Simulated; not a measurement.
in.yaml

```yaml
crystal:
  periodic: [false, false, false]
  atoms:
    - {symbol: B, position_ang: [0.000755, 0.007543, 0.867589]}
    - {symbol: N, position_ang: [-0.000078, -0.008600, -0.511020]}
    - {symbol: H, position_ang: [0.047886, -0.790240, -1.117056]}
    - {symbol: H, position_ang: [-0.054891, 0.828846, -1.087253]}
basis:
  gaussian: {orbitals: cc-pVDZ, point_charges: [{charge: 0.50, position_ang: [3.094, 0.975, 0.051]}]}
magnetization: {spin_polarized: false, initial_magnetization: 2}
hamiltonian: {xc: {name: PBE}}
correlation: {method: ccsd, electrons: outside_noble_gas, diis_vectors: 1}
scf: {lower_state_search: off}
scf: {max_iter: 3}
```

```sh
$ dft run in.yaml --threads 1 --pin off --events-out ev --progress --plain --max-ram 2393MiB
```

(1) How does this run end?

Results:

(1) Refused. The settings were drawn as a stress test.
```
Error: YAML parse error: error: line 14 column 1: duplicate mapping key: scf, set DuplicateKeyPolicy in Options if acceptable
  --> <input>:14:1
   |
12 | correlation: {method: ccsd, electrons: outside_noble_gas, diis_ve…
13 | scf: {lower_state_search: off}
14 | scf: {max_iter: 3}
   | ^ duplicate mapping key: scf, set DuplicateKeyPolicy in Options if acceptable
```

Cost: the CCSD/cc-pVDZ run behind this (4 atoms in its input) lasted 0.03 s of wall time on one thread of Arm Neoverse V1. The host was shared with other jobs. The program was a development build.
